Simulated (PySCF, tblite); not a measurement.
# C3H15N2S+, an ion with solvent molecules: infrared bands, interaction energy and NMR shifts, part 4 of 4

tblite 0.8.0 and PySCF 2.14.0. Atoms count from 0, parts from 1.

### Step 7. Counterpoise and decomposition: LC-wPBE-D3(BJ)/STO-3G

What the job is given:

```
{"job": {"kind": "inter", "xc": "LC-wPBE", "basis": "STO-3G", "disp": "d3bj", "scf": {"conv": 1e-08}}, "charge": 1, "multiplicity": 1, "parts": [{"atoms": "0-12", "charge": 1, "multiplicity": 1}, {"atoms": "13-16", "charge": 0, "multiplicity": 1}, {"atoms": "17-20", "charge": 0, "multiplicity": 1}]}
C     -0.599663     0.681415    -0.323082
S     -0.103587    -0.176234     1.179890
C     -0.802585    -1.798301     0.800267
C      1.632840    -0.514349     0.801081
H     -0.233361     1.701698    -0.278983
H     -0.189540     0.160436    -1.182515
H     -1.699750     0.680570    -0.349553
H     -1.883168    -1.697131     0.779427
H     -0.428775    -2.126884    -0.165619
H     -0.518565    -2.495782     1.582006
H      1.692976    -0.980679    -0.180857
H      2.177260     0.424749     0.817743
H      2.033902    -1.170411     1.567420
N      0.937242    -1.806504    -2.083893
H      1.390250    -2.711685    -1.988871
H      1.569790    -1.240393    -2.643488
H      0.121164    -1.966101    -2.668849
N     -3.636137     0.503816    -0.200391
H     -4.119942    -0.333260    -0.509970
H     -3.931610     1.248236    -0.824591
H     -4.009464     0.735236     0.715036
```

With the program's defaults for keys left out, this is: LC-wPBE-D3(BJ)/STO-3G interaction energy, counterpoise and uncorrected, gas phase.

Output:

```text
part 1, own basis, geometry of the cluster
final grid: 93720 points
cycle   1  E = -511.7171019426  dE =  3.921e-01  |g| = 2.148e-01  |ddm| = 4.091e+00
cycle   2  E = -511.7342502650  dE = -1.715e-02  |g| = 6.959e-02  |ddm| = 4.019e-01
cycle   3  E = -511.7357170836  dE = -1.467e-03  |g| = 1.434e-02  |ddm| = 1.073e-01
cycle   4  E = -511.7357997514  dE = -8.267e-05  |g| = 3.650e-03  |ddm| = 2.530e-02
cycle   5  E = -511.7358052422  dE = -5.491e-06  |g| = 3.492e-04  |ddm| = 7.265e-03
cycle   6  E = -511.7358053299  dE = -8.769e-08  |g| = 5.705e-05  |ddm| = 1.108e-03
cycle   7  E = -511.7358053327  dE = -2.772e-09  |g| = 8.991e-06  |ddm| = 2.419e-04
converged SCF energy = -511.7358053327

part 2, own basis, geometry of the cluster
final grid: 27112 points
cycle   1  E = -55.7345329824  dE = -8.030e-02  |g| = 2.772e-01  |ddm| = 2.087e+00
cycle   2  E = -55.7566896851  dE = -2.216e-02  |g| = 1.104e-01  |ddm| = 4.711e-01
cycle   3  E = -55.7602139312  dE = -3.524e-03  |g| = 6.925e-03  |ddm| = 1.347e-01
cycle   4  E = -55.7602389556  dE = -2.502e-05  |g| = 4.869e-04  |ddm| = 1.533e-02
cycle   5  E = -55.7602391680  dE = -2.124e-07  |g| = 1.448e-04  |ddm| = 1.961e-03
cycle   6  E = -55.7602391861  dE = -1.816e-08  |g| = 1.073e-07  |ddm| = 7.558e-04
cycle   7  E = -55.7602391861  dE =  0.000e+00  |g| = 1.738e-08  |ddm| = 3.534e-07
converged SCF energy = -55.7602391861

part 3, own basis, geometry of the cluster
final grid: 27112 points
cycle   1  E = -55.7344869263  dE = -7.787e-02  |g| = 2.763e-01  |ddm| = 2.089e+00
cycle   2  E = -55.7564435175  dE = -2.196e-02  |g| = 1.089e-01  |ddm| = 4.679e-01
cycle   3  E = -55.7598805552  dE = -3.437e-03  |g| = 6.816e-03  |ddm| = 1.334e-01
cycle   4  E = -55.7599052441  dE = -2.469e-05  |g| = 5.131e-04  |ddm| = 1.559e-02
cycle   5  E = -55.7599054810  dE = -2.369e-07  |g| = 1.467e-04  |ddm| = 2.096e-03
cycle   6  E = -55.7599054994  dE = -1.847e-08  |g| = 3.703e-07  |ddm| = 7.595e-04
cycle   7  E = -55.7599054994  dE = -1.279e-13  |g| = 3.891e-08  |ddm| = 1.157e-06
converged SCF energy = -55.7599054994

part 1, own basis, relaxed alone
final grid: 93720 points
cycle   1  E = -511.7180743710  dE =  3.706e-01  |g| = 2.142e-01  |ddm| = 4.090e+00
cycle   2  E = -511.7351073123  dE = -1.703e-02  |g| = 6.908e-02  |ddm| = 4.022e-01
cycle   3  E = -511.7365628638  dE = -1.456e-03  |g| = 1.400e-02  |ddm| = 1.062e-01
cycle   4  E = -511.7366424593  dE = -7.960e-05  |g| = 3.685e-03  |ddm| = 2.492e-02
cycle   5  E = -511.7366479989  dE = -5.540e-06  |g| = 3.460e-04  |ddm| = 7.314e-03
cycle   6  E = -511.7366480857  dE = -8.686e-08  |g| = 5.705e-05  |ddm| = 1.108e-03
cycle   7  E = -511.7366480885  dE = -2.826e-09  |g| = 6.881e-06  |ddm| = 2.463e-04
converged SCF energy = -511.7366480885

part 2, own basis, relaxed alone
final grid: 27112 points
cycle   1  E = -55.7342334291  dE = -7.286e-02  |g| = 2.747e-01  |ddm| = 2.094e+00
cycle   2  E = -55.7558526899  dE = -2.162e-02  |g| = 1.064e-01  |ddm| = 4.628e-01
cycle   3  E = -55.7591398364  dE = -3.287e-03  |g| = 6.611e-03  |ddm| = 1.311e-01
cycle   4  E = -55.7591639989  dE = -2.416e-05  |g| = 5.568e-04  |ddm| = 1.614e-02
cycle   5  E = -55.7591642786  dE = -2.797e-07  |g| = 1.460e-04  |ddm| = 2.330e-03
cycle   6  E = -55.7591642965  dE = -1.787e-08  |g| = 1.017e-07  |ddm| = 7.412e-04
cycle   7  E = -55.7591642965  dE = -4.263e-14  |g| = 9.117e-10  |ddm| = 4.505e-07
converged SCF energy = -55.7591642965

part 3, own basis, relaxed alone: E = -55.7591642965 (as before)

cluster
final grid: 147936 points
cycle   1  E = -623.3031193520  dE = -2.658e-02  |g| = 5.071e-02  |ddm| = 5.777e-01
cycle   2  E = -623.3049306346  dE = -1.811e-03  |g| = 1.351e-02  |ddm| = 1.485e-01
cycle   3  E = -623.3050623879  dE = -1.318e-04  |g| = 3.344e-03  |ddm| = 5.047e-02
cycle   4  E = -623.3050661079  dE = -3.720e-06  |g| = 3.355e-04  |ddm| = 5.055e-03
cycle   5  E = -623.3050661723  dE = -6.434e-08  |g| = 9.114e-05  |ddm| = 8.963e-04
cycle   6  E = -623.3050661766  dE = -4.340e-09  |g| = 1.723e-05  |ddm| = 2.395e-04
converged SCF energy = -623.3050661766

part 1 in the basis of the cluster
final grid: 147936 points
cycle   1  E = -511.7360676141  dE = -2.629e-04  |g| = 3.174e-03  |ddm| = 1.978e-02
cycle   2  E = -511.7360729867  dE = -5.373e-06  |g| = 5.403e-04  |ddm| = 3.004e-03
cycle   3  E = -511.7360731598  dE = -1.731e-07  |g| = 7.951e-05  |ddm| = 6.663e-04
cycle   4  E = -511.7360731617  dE = -1.834e-09  |g| = 1.917e-05  |ddm| = 1.267e-04
converged SCF energy = -511.7360731617

part 2 in the basis of the cluster
final grid: 147936 points
cycle   1  E = -55.7662986674  dE = -6.061e-03  |g| = 2.339e-02  |ddm| = 1.484e-01
cycle   2  E = -55.7666444281  dE = -3.458e-04  |g| = 6.046e-03  |ddm| = 3.343e-02
cycle   3  E = -55.7666724256  dE = -2.800e-05  |g| = 1.725e-03  |ddm| = 1.084e-02
cycle   4  E = -55.7666735954  dE = -1.170e-06  |g| = 2.019e-04  |ddm| = 2.428e-03
cycle   5  E = -55.7666736399  dE = -4.453e-08  |g| = 1.551e-05  |ddm| = 5.745e-04
cycle   6  E = -55.7666736401  dE = -1.813e-10  |g| = 2.279e-06  |ddm| = 5.496e-05
converged SCF energy = -55.7666736401

part 3 in the basis of the cluster
final grid: 147936 points
cycle   1  E = -55.7662456790  dE = -6.342e-03  |g| = 2.605e-02  |ddm| = 1.497e-01
cycle   2  E = -55.7666374786  dE = -3.918e-04  |g| = 6.947e-03  |ddm| = 3.573e-02
cycle   3  E = -55.7666698247  dE = -3.235e-05  |g| = 1.947e-03  |ddm| = 1.176e-02
cycle   4  E = -55.7666711956  dE = -1.371e-06  |g| = 1.772e-04  |ddm| = 2.591e-03
cycle   5  E = -55.7666712276  dE = -3.196e-08  |g| = 1.126e-05  |ddm| = 4.306e-04
cycle   6  E = -55.7666712277  dE = -9.905e-11  |g| = 1.525e-06  |ddm| = 3.167e-05
converged SCF energy = -55.7666712277

Interaction energy (kcal/mol)
  counterpoise      -25.534
  uncorrected       -33.988
  dispersion part    -3.164
  deformation        -0.654
  binding           -26.188

Decomposition of the uncorrected value (kcal/mol)
  electrostatic     -28.039
  Pauli              15.115
  orbital           -17.899
  dispersion         -3.164

Charge of each part in the cluster: 0.950 0.018 0.032
```

Run time: 12 s. Hardware: 1 thread of Intel Xeon 6975P-C, shared host; peak memory 0.48 GiB.

A minimal basis is unusable here, so the run is left out of the summary.

### Step 8. Counterpoise and decomposition: minimum 2 of the search, PBE0-D3(BJ)/def2-SVPD

What the job is given:

```
{"job": {"kind": "inter", "xc": "PBE0", "basis": "def2-SVPD", "disp": "d3bj"}, "charge": 1, "multiplicity": 1, "parts": [{"atoms": "0-12", "charge": 1, "multiplicity": 1}, {"atoms": "13-16", "charge": 0, "multiplicity": 1}, {"atoms": "17-20", "charge": 0, "multiplicity": 1}]}
C     -0.631394     1.656713    -0.205126
S     -0.067268     0.297159     0.820008
C     -1.149059    -1.026144     0.220348
C      1.470305    -0.131431    -0.037601
H      0.032022     2.512108    -0.013103
H     -0.601894     1.377995    -1.252723
H     -1.657911     1.889159     0.105459
H     -2.164556    -0.771270     0.509233
H     -1.082178    -1.113664    -0.859242
H     -0.862221    -1.961122     0.692408
H      1.272149    -0.362905    -1.079184
H      2.136333     0.723630     0.033047
H      1.926138    -0.983437     0.457930
N      1.353595     3.885674     0.408262
H      1.977221     4.116912    -0.358217
H      1.929176     3.814290     1.240878
H      0.756182     4.695256     0.541673
N     -3.500512     1.974619     0.828969
H     -3.942190     1.311755     1.458046
H     -4.137016     2.096109     0.047397
H     -3.481509     2.862176     1.321454
```

With the program's defaults for keys left out, this is: PBE0-D3(BJ)/def2-SVPD interaction energy, counterpoise and uncorrected, gas phase.

Output:

```text
part 1, own basis, geometry of the cluster
coarse grid: 10464 points
cycle   1  E = -517.0934268299  dE =  4.366e-01  |g| = 3.170e-01  |ddm| = 4.045e+00
cycle   2  E = -517.0898104069  dE =  3.616e-03  |g| = 3.406e-01  |ddm| = 9.993e-01
cycle   3  E = -517.1205253025  dE = -3.071e-02  |g| = 2.607e-02  |ddm| = 5.276e-01
cycle   4  E = -517.1206838295  dE = -1.585e-04  |g| = 1.252e-02  |ddm| = 7.046e-02
cycle   5  E = -517.1207277003  dE = -4.387e-05  |g| = 1.609e-03  |ddm| = 2.561e-02
cycle   6  E = -517.1207283687  dE = -6.684e-07  |g| = 4.761e-04  |ddm| = 3.251e-03
final grid: 93720 points
cycle   7  E = -517.1740191577  dE = -2.340e-05  |g| = 8.655e-03  |ddm| = 6.573e-02
cycle   8  E = -517.1740117028  dE =  7.455e-06  |g| = 1.016e-02  |ddm| = 2.273e-02
cycle   9  E = -517.1740379744  dE = -2.627e-05  |g| = 4.391e-04  |ddm| = 1.239e-02
cycle  10  E = -517.1740380366  dE = -6.221e-08  |g| = 6.026e-05  |ddm| = 1.043e-03
cycle  11  E = -517.1740380375  dE = -9.178e-10  |g| = 2.383e-05  |ddm| = 1.451e-04
converged SCF energy = -517.1740380375

part 2, own basis, geometry of the cluster
coarse grid: 2928 points
cycle   1  E = -56.4242443133  dE = -9.936e-02  |g| = 3.442e-01  |ddm| = 1.793e+00
cycle   2  E = -56.4029865832  dE =  2.126e-02  |g| = 4.670e-01  |ddm| = 1.078e+00
cycle   3  E = -56.4516659767  dE = -4.868e-02  |g| = 1.550e-02  |ddm| = 5.269e-01
cycle   4  E = -56.4517178838  dE = -5.191e-05  |g| = 2.144e-03  |ddm| = 1.318e-02
cycle   5  E = -56.4517188330  dE = -9.492e-07  |g| = 2.992e-04  |ddm| = 4.509e-03
final grid: 27112 points
cycle   6  E = -56.4534501165  dE = -3.800e-06  |g| = 5.341e-03  |ddm| = 1.300e-02
cycle   7  E = -56.4534450079  dE =  5.109e-06  |g| = 7.263e-03  |ddm| = 1.312e-02
cycle   8  E = -56.4534563215  dE = -1.131e-05  |g| = 7.960e-05  |ddm| = 7.627e-03
cycle   9  E = -56.4534563231  dE = -1.541e-09  |g| = 2.023e-05  |ddm| = 1.401e-04
cycle  10  E = -56.4534563232  dE = -1.126e-10  |g| = 1.217e-06  |ddm| = 2.171e-05
converged SCF energy = -56.4534563232

part 3, own basis, geometry of the cluster
coarse grid: 2928 points
cycle   1  E = -56.4241919556  dE = -9.981e-02  |g| = 3.440e-01  |ddm| = 1.794e+00
cycle   2  E = -56.4029328773  dE =  2.126e-02  |g| = 4.669e-01  |ddm| = 1.082e+00
cycle   3  E = -56.4515989525  dE = -4.867e-02  |g| = 1.556e-02  |ddm| = 5.288e-01
cycle   4  E = -56.4516512587  dE = -5.231e-05  |g| = 2.138e-03  |ddm| = 1.325e-02
cycle   5  E = -56.4516522035  dE = -9.448e-07  |g| = 2.978e-04  |ddm| = 4.503e-03
final grid: 27112 points
cycle   6  E = -56.4534434770  dE = -3.366e-06  |g| = 5.499e-03  |ddm| = 1.182e-02
cycle   7  E = -56.4534380066  dE =  5.470e-06  |g| = 7.496e-03  |ddm| = 1.404e-02
cycle   8  E = -56.4534500630  dE = -1.206e-05  |g| = 7.250e-05  |ddm| = 7.855e-03
cycle   9  E = -56.4534500642  dE = -1.232e-09  |g| = 1.924e-05  |ddm| = 1.563e-04
cycle  10  E = -56.4534500643  dE = -9.742e-11  |g| = 1.133e-06  |ddm| = 2.091e-05
converged SCF energy = -56.4534500643

part 1, own basis, relaxed alone: E = -517.1740150521 (as before)

part 2, own basis, relaxed alone: E = -56.4534512845 (as before)

part 3, own basis, relaxed alone: E = -56.4534512845 (as before)

cluster
final grid: 147936 points
cycle   1  E = -630.1096455532  dE = -2.300e-02  |g| = 4.271e-02  |ddm| = 4.710e+00
cycle   2  E = -630.1100016646  dE = -3.561e-04  |g| = 2.974e-02  |ddm| = 3.981e-01
cycle   3  E = -630.1102060106  dE = -2.043e-04  |g| = 1.027e-02  |ddm| = 6.676e-02
cycle   4  E = -630.1102342566  dE = -2.825e-05  |g| = 1.405e-03  |ddm| = 2.363e-02
cycle   5  E = -630.1102348445  dE = -5.879e-07  |g| = 2.853e-04  |ddm| = 4.842e-03
cycle   6  E = -630.1102348635  dE = -1.903e-08  |g| = 1.008e-04  |ddm| = 7.547e-04
cycle   7  E = -630.1102348657  dE = -2.252e-09  |g| = 2.599e-05  |ddm| = 1.729e-04
cycle   8  E = -630.1102348659  dE = -1.526e-10  |g| = 5.878e-06  |ddm| = 5.551e-05
converged SCF energy = -630.1102348659

part 1 in the basis of the cluster
final grid: 147936 points
cycle   1  E = -517.1753771131  dE = -1.338e-03  |g| = 2.418e-03  |ddm| = 3.209e+00
cycle   2  E = -517.1753788566  dE = -1.743e-06  |g| = 1.112e-03  |ddm| = 1.481e-01
cycle   3  E = -517.1753791009  dE = -2.443e-07  |g| = 5.889e-04  |ddm| = 8.123e-03
cycle   4  E = -517.1753791932  dE = -9.229e-08  |g| = 8.720e-05  |ddm| = 1.546e-03
cycle   5  E = -517.1753791952  dE = -1.989e-09  |g| = 2.635e-05  |ddm| = 2.561e-04
cycle   6  E = -517.1753791954  dE = -1.776e-10  |g| = 1.676e-06  |ddm| = 4.513e-05
converged SCF energy = -517.1753791954

part 2 in the basis of the cluster
final grid: 147936 points
cycle   1  E = -56.4550197881  dE = -1.568e-03  |g| = 4.306e-03  |ddm| = 2.118e+00
cycle   2  E = -56.4550292222  dE = -9.434e-06  |g| = 2.666e-03  |ddm| = 1.838e-01
cycle   3  E = -56.4550303624  dE = -1.140e-06  |g| = 1.548e-03  |ddm| = 1.131e-02
cycle   4  E = -56.4550308882  dE = -5.258e-07  |g| = 1.908e-05  |ddm| = 6.367e-03
cycle   5  E = -56.4550308884  dE = -2.353e-10  |g| = 8.286e-06  |ddm| = 1.278e-04
converged SCF energy = -56.4550308884

part 3 in the basis of the cluster
final grid: 147936 points
cycle   1  E = -56.4550985258  dE = -1.653e-03  |g| = 4.340e-03  |ddm| = 2.144e+00
cycle   2  E = -56.4551082367  dE = -9.711e-06  |g| = 2.571e-03  |ddm| = 1.853e-01
cycle   3  E = -56.4551092390  dE = -1.002e-06  |g| = 1.595e-03  |ddm| = 1.138e-02
cycle   4  E = -56.4551097955  dE = -5.565e-07  |g| = 1.887e-05  |ddm| = 6.061e-03
cycle   5  E = -56.4551097958  dE = -2.425e-10  |g| = 8.141e-06  |ddm| = 1.271e-04
converged SCF energy = -56.4551097958

Interaction energy (kcal/mol)
  counterpoise      -17.843
  uncorrected       -20.719
  dispersion part    -2.334
  deformation        -0.030
  binding           -17.873

Decomposition of the uncorrected value (kcal/mol)
  electrostatic     -30.766
  Pauli              27.183
  orbital           -14.803
  dispersion         -2.334

Charge of each part in the cluster: 0.930 0.036 0.034
```

Wall time 60 s (1 thread of Intel Xeon 6975P-C, shared host); peak memory 0.68 GiB.

Counterpoise interaction energy: -17.84 kcal/mol.

### Step 9. Side by side

Energies in kcal/mol, with wall time:

```
                                           run  counterpoise  BSSE  electrostatic  Pauli  orbital  dispersion     time
                         PBE0-D3(BJ)/def2-SVPD        -19.61  3.37         -31.22  26.29   -15.15       -2.91  1.9 min
minimum 2 of the search, PBE0-D3(BJ)/def2-SVPD        -17.84  2.88         -30.77  27.18   -14.80       -2.33     60 s
```

### Step 10. Run by run: NMR shifts

Shifts (ppm) of some atoms, chosen among heavy atoms and hydrogens apart, with basis size and wall time:

```
          run    C0    C3    C2    H6   H19   N13   N17  functions  time
PBE0/pcSseg-1  30.1  29.2  28.4  8.68  0.94  24.1  19.2        184  34 s
   KT2/6-31G*  26.7  25.5  24.8  7.63  0.42  10.9   8.8        118  26 s
```

### Step 11. Summary of results

The summary covers parts 1 to 4.

| quantity | value |
| --- | --- |
| binding energy (GFN2-xTB) | -23.46 kcal/mol (rough: tight binding is poor for bare ions) |
| strongest single infrared mode (GFN2-xTB) | 2845 cm⁻¹ |
| interaction energy, counterpoise (PBE0-D3(BJ)/def2-SVPD) | -19.61 kcal/mol |
| superposition error | 3.37 kcal/mol |
| binding energy (with deformation) | -19.32 kcal/mol |
| ΔG of binding, 298 K, 1 atm (xTB thermal terms) | +0.1 kcal/mol |
| ¹³C shifts against TMS (PBE0/pcSseg-1) | 30.1, 29.2, 28.4 ppm |
| ¹H shifts against TMS (PBE0/pcSseg-1) | 8.68, 5.37, 4.25, 3.58, 2.80, 2.50, 2.47, 2.45, 2.27, 1.01, 1.00, 0.96, 0.94, 0.94 ppm and more |
| ³³S shifts against CS2 (PBE0/pcSseg-1) | 35 ppm |
| ¹⁵N shifts against NH3 (PBE0/pcSseg-1) | 24.1, 19.2 ppm |
| largest proton shift on binding | H6, +5.56 ppm |
| range of the interaction energy over the runs of this table | -19.61 to -17.84 kcal/mol |
| range of the shift of N13 | 10.9 to 24.1 ppm |
| runs | 7, of which 0 failed and 1 ended on unsound input |

What this shows: In the structure that the search hands on, at its xTB geometry, the leading contact, judged by the atoms' radii, is H6···N17 (weak hydrogen bond, 1.95 Å). Further contacts there: H10···N13 (weak hydrogen bond, 2.21 Å), H8···N13 (weak hydrogen bond, 2.38 Å). No mode is imaginary at GFN2-xTB; the softest lies at 32 cm⁻¹. Of the attraction, electrostatic 63 %, orbital 31 %, dispersion 6 %; Pauli repulsion takes back 26.29 kcal/mol. The terms sum to the uncorrected energy, so the orbital term holds the superposition error. The superposition error is 17 % of the corrected value, so this basis is small for the task. Pairs sum to -20.59 kcal/mol; the many-body rest, +0.98, is anticooperative. With harmonic xTB thermal terms the free energy of binding in the gas phase is about +0.1 kcal/mol; soft modes make that rough. The geometry is that of tight binding, not a minimum at this level, so the binding values are rough. On binding (GIAO PBE0/pcSseg-1 NMR shielding, non-relativistic, gas phase), H6 moves most among the protons, 5.56 ppm downfield. The interaction energy runs from -19.61 (PBE0-D3(BJ)/def2-SVPD) to -17.84 kcal/mol (minimum 2 of the search, PBE0-D3(BJ)/def2-SVPD).
